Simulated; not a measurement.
**Molecular dynamics of C2H7B**

Input file:

```yaml
crystal:
  periodic: [false, false, false]
  atoms:
    - { symbol: B, position_ang: [-0.039054, 0.087906, -0.064494] }
    - { symbol: H, position_ang: [-0.042369, 0.437953, 1.067853] }
    - { symbol: C, position_ang: [1.44849, 0.077219, -0.772809] }
    - { symbol: H, position_ang: [1.417121, -0.282148, -1.784261] }
    - { symbol: H, position_ang: [1.891961, 1.075509, -0.845765] }
    - { symbol: H, position_ang: [2.221578, -0.513951, -0.258263] }
    - { symbol: C, position_ang: [-1.432276, -0.168412, -0.784234] }
    - { symbol: H, position_ang: [-2.136176, -0.708894, -0.181608] }
    - { symbol: H, position_ang: [-1.956639, 0.731081, -1.081512] }
    - { symbol: H, position_ang: [-1.315502, -0.758657, -1.715547] }
basis:
  gaussian: { orbitals: def2-SVP }
hamiltonian:
  xc: hf
md:
  timestep: 0.25
  n_steps: 250
  ensemble: nvt_nose_hoover
  temperature: 3000.0
  initial_velocities: maxwell_boltzmann
  seed: 801507
  nose_hoover: { tau: 50.0, chain_length: 1 }
```

Launched with:

```bash
$ dft run input.yaml --threads 1 --pin off --max-ram 2048MiB --backend cpu --events-out ev --progress --plain --runs-dir out
```

It goes on from the last frame of an earlier run, with new velocities.

Output, in part (one step line in 9, the closing report, with atoms numbered from 0):

```
md step     0: t =     0.00 fs  T =  3000.0 K  F+E_penalty+E_count = -2841.26421124 eV  E_kin = 3.102240 eV  conserved = -2838.16197126 eV  (27 SCF iters)
md step     9: t =     2.25 fs  T =  1640.4 K  F+E_penalty+E_count = -2839.85160887 eV  E_kin = 1.696314 eV  conserved = -2838.15574141 eV  (21 SCF iters)
md step    18: t =     4.50 fs  T =  1937.5 K  F+E_penalty+E_count = -2840.16022625 eV  E_kin = 2.003552 eV  conserved = -2838.16018465 eV  (22 SCF iters)
md step    27: t =     6.75 fs  T =  1655.7 K  F+E_penalty+E_count = -2839.86064794 eV  E_kin = 1.712114 eV  conserved = -2838.15837038 eV  (21 SCF iters)
md step    36: t =     9.00 fs  T =  1602.4 K  F+E_penalty+E_count = -2839.79628909 eV  E_kin = 1.657001 eV  conserved = -2838.15705046 eV  (21 SCF iters)
md step    45: t =    11.25 fs  T =  2451.3 K  F+E_penalty+E_count = -2840.66269233 eV  E_kin = 2.534798 eV  conserved = -2838.16048891 eV  (22 SCF iters)
md step    54: t =    13.50 fs  T =  2017.0 K  F+E_penalty+E_count = -2840.19360022 eV  E_kin = 2.085784 eV  conserved = -2838.15861557 eV  (22 SCF iters)
md step    63: t =    15.75 fs  T =  1731.8 K  F+E_penalty+E_count = -2839.88043541 eV  E_kin = 1.790812 eV  conserved = -2838.15765977 eV  (22 SCF iters)
md step    72: t =    18.00 fs  T =  1914.7 K  F+E_penalty+E_count = -2840.05082807 eV  E_kin = 1.979960 eV  conserved = -2838.15966110 eV  (22 SCF iters)
md step    81: t =    20.25 fs  T =  1716.9 K  F+E_penalty+E_count = -2839.82259727 eV  E_kin = 1.775425 eV  conserved = -2838.15779614 eV  (22 SCF iters)
md step    90: t =    22.50 fs  T =  1811.7 K  F+E_penalty+E_count = -2839.89539529 eV  E_kin = 1.873408 eV  conserved = -2838.15949679 eV  (22 SCF iters)
md step    99: t =    24.75 fs  T =  1690.7 K  F+E_penalty+E_count = -2839.74330567 eV  E_kin = 1.748367 eV  conserved = -2838.15826201 eV  (23 SCF iters)
md step   108: t =    27.00 fs  T =  1941.3 K  F+E_penalty+E_count = -2839.96927399 eV  E_kin = 2.007456 eV  conserved = -2838.15988448 eV  (22 SCF iters)
md step   117: t =    29.25 fs  T =  1485.5 K  F+E_penalty+E_count = -2839.46416708 eV  E_kin = 1.536165 eV  conserved = -2838.15748260 eV  (30 SCF iters)
md step   126: t =    31.50 fs  T =  2131.7 K  F+E_penalty+E_count = -2840.09582884 eV  E_kin = 2.204312 eV  conserved = -2838.15942003 eV  (21 SCF iters)
md step   135: t =    33.75 fs  T =  1715.0 K  F+E_penalty+E_count = -2839.61655535 eV  E_kin = 1.773432 eV  conserved = -2838.15849999 eV  (22 SCF iters)
md step   144: t =    36.00 fs  T =  1291.6 K  F+E_penalty+E_count = -2839.14521529 eV  E_kin = 1.335588 eV  conserved = -2838.15777658 eV  (22 SCF iters)
md step   153: t =    38.25 fs  T =  1872.4 K  F+E_penalty+E_count = -2839.70449994 eV  E_kin = 1.936224 eV  conserved = -2838.15874959 eV  (23 SCF iters)
md step   162: t =    40.50 fs  T =  1826.1 K  F+E_penalty+E_count = -2839.60020906 eV  E_kin = 1.888286 eV  conserved = -2838.15763204 eV  (22 SCF iters)
md step   171: t =    42.75 fs  T =  2618.7 K  F+E_penalty+E_count = -2840.36120749 eV  E_kin = 2.707972 eV  conserved = -2838.16016948 eV  (22 SCF iters)
md step   180: t =    45.00 fs  T =  2477.2 K  F+E_penalty+E_count = -2840.12684438 eV  E_kin = 2.561579 eV  conserved = -2838.15773056 eV  (22 SCF iters)
md step   189: t =    47.25 fs  T =  1885.1 K  F+E_penalty+E_count = -2839.44843398 eV  E_kin = 1.949315 eV  conserved = -2838.15756596 eV  (22 SCF iters)
md step   198: t =    49.50 fs  T =  1911.0 K  F+E_penalty+E_count = -2839.41435763 eV  E_kin = 1.976115 eV  conserved = -2838.15816564 eV  (22 SCF iters)
md step   207: t =    51.75 fs  T =  2025.8 K  F+E_penalty+E_count = -2839.46490523 eV  E_kin = 2.094862 eV  conserved = -2838.15659145 eV  (22 SCF iters)
md step   216: t =    54.00 fs  T =  2708.2 K  F+E_penalty+E_count = -2840.08756855 eV  E_kin = 2.800534 eV  conserved = -2838.16034673 eV  (22 SCF iters)
md step   225: t =    56.25 fs  T =  1848.7 K  F+E_penalty+E_count = -2839.11021413 eV  E_kin = 1.911718 eV  conserved = -2838.15623227 eV  (23 SCF iters)
md step   234: t =    58.50 fs  T =  1891.0 K  F+E_penalty+E_count = -2839.08719119 eV  E_kin = 1.955408 eV  conserved = -2838.15819209 eV  (22 SCF iters)
md step   243: t =    60.75 fs  T =  1669.8 K  F+E_penalty+E_count = -2838.78628892 eV  E_kin = 1.726674 eV  conserved = -2838.15786072 eV  (23 SCF iters)
md step   250: t =    62.50 fs  T =  1532.0 K  F+E_penalty+E_count = -2838.59213117 eV  E_kin = 1.584249 eV  conserved = -2838.15457398 eV  (28 SCF iters)
Total energy: -2838.59213117 eV, -104.3163367538 hartree
Atom 0 at     0.021365    -0.319279    -0.193682 Å, force     0.148548     2.729022     2.690309 eV/Å
Atom 1 at     0.091602    -0.232789     1.255222 Å, force    -0.554223    -0.701092    -3.103797 eV/Å
Atom 2 at     1.494507     0.094221    -0.745515 Å, force    -4.499200    -1.524439    -0.033994 eV/Å
Atom 3 at     2.192654     0.127288    -0.030858 Å, force     3.079300    -1.043506     3.079165 eV/Å
Atom 4 at     1.835184    -0.346448    -1.620805 Å, force     0.692390    -0.145360    -2.157120 eV/Å
Atom 5 at     1.261012     1.120887    -0.733193 Å, force    -0.479486     2.018701    -1.357340 eV/Å
Atom 6 at    -1.494518     0.094061    -0.808842 Å, force     0.615908    -7.790081    -0.398501 eV/Å
Atom 7 at    -2.099721    -0.087074     0.052193 Å, force    -0.859327    -1.283123     0.793934 eV/Å
Atom 8 at    -1.622629     1.082806    -0.684375 Å, force    -0.026300     4.506813    -1.638731 eV/Å
Atom 9 at    -2.032741    -0.647174    -1.683853 Å, force     1.882391     3.233066     2.126076 eV/Å
Dipole moment:    -0.006624    -0.030267    -0.132706 e Å
```

All steps were run. The conserved energy stayed within 0.74 meV per atom of its start (net change 0.74 meV per atom), so the integration is sound. The mean temperature of the second half is 34 % below the set value. A run of 0.062 ps of so small a system gives no equilibrium averages. The orbitals stay closed-shell, which can raise the energy where a bond breaks towards radicals; this wasn't checked here.

Parted: B1–H2 1.19 → 1.45 Å. It ends as C2H6B + H. Pairs count as bonded within 1.25 times the sum of covalent radii (0.12 Å more for H–H).

Last frame:

```xyz
10
Properties=species:S:1:pos:R:3
B 0.021 -0.319 -0.194
H 0.092 -0.233 1.255
C 1.494 0.094 -0.746
H 2.193 0.127 -0.031
H 1.835 -0.346 -1.621
H 1.261 1.121 -0.733
C -1.494 0.094 -0.809
H -2.100 -0.087 0.052
H -1.623 1.083 -0.684
H -2.033 -0.647 -1.684
```

The run took 4 min on 1 thread of Arm Neoverse V1, on a shared host, peak memory 0.14 GiB.
